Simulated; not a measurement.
Gas-phase electronic energies from the program, PBE0-D4/def2-TZVP geometries. CBS: MP2 limit from def2 TZ/QZ plus the TZ coupled-cluster correction, frozen cores. This one scheme is used for every species. Double bonds are as drawn, so ΔE can hold a change between cis and trans. Functionals use def2-TZVPP. B3LYP here is the variant with VWN-RPA as its local correlation; programs differ in this. Each species was taken in one conformer, which may not be the lowest.

Reaction (substitution at a C–O bond): `O/C=N/CF` + HCl → `FC/N=C/Cl` + H₂O

```csv
level,ΔE (kJ/mol)
revPBE-D4,29.8
BLYP-D4,31.4
r2SCAN-D4,36.8
B97M-V,38.9
PBE0-D4,35.7
B3LYP-D4,34.8
ωB97X-V,39.1
MP2/def2-SVP,53.2
```

**Question.** What does CCSD(T)/CBS give? (Estimate.)

**Answer.** The program gave: +29.1 kJ/mol. The listed levels differ from it by 0.7, 2.3, 7.7, 9.8, 6.6, 5.7, 10.0, 24.1 kJ/mol.

**Question.** What do rigid-rotor, harmonic-oscillator terms from PBE0-D4/def2-TZVP frequencies (298.15 K, 1 bar) make of the CCSD(T)/CBS value? (Estimate.)

**Answer.** The program gave: ΔZPE = -0.3 kJ/mol, ΔH = +30.3 kJ/mol, ΔS = 10 J/(mol·K), ΔG = +27.2 kJ/mol.

Largest T1 diagnostic among the species: 0.013.

Leaving LDA and LC-ωPBE aside and taking each functional with its dispersion term where it has one, the values, not all of them listed here, spread over 10.9 kJ/mol, from revPBE-D4 to CAM-B3LYP-D4. LDA lies +8.6 kJ/mol from PBE without D4. In def2-TZVPP, CCSD(T) changes the Hartree–Fock value by −13.3 kJ/mol (the triples alone add −2.1 kJ/mol) and MP2 changes it by −17.8 kJ/mol.

CCSD(T)/CBS has its own doubt, a few kJ/mol and more with outer-core shells, so smaller differences from it don't rank the levels.

Wall-clock times of runs on species here (2 to 9 atoms): BLYP-D4/def2-TZVPP single point (4 runs), 0.2 to 2.4 s each; PBE0-D4/def2-TZVPP single point (4 runs), 0.2 to 3.2 s each; B3LYP-D4/def2-TZVPP single point (4 runs), 0.25 to 5.5 s each; r2SCAN-D4/def2-TZVPP single point (4 runs), 0.45 to 6 s each; B97M-V/def2-TZVPP single point (4 runs), 0.55 to 12 s each; PBE0-D4/def2-TZVP vibrational analysis (4 runs), 0.8 s to 2.2 min each. They ran on 2 threads of Arm Neoverse V1 (where recorded). Some hosts were shared, and the program was a development build.
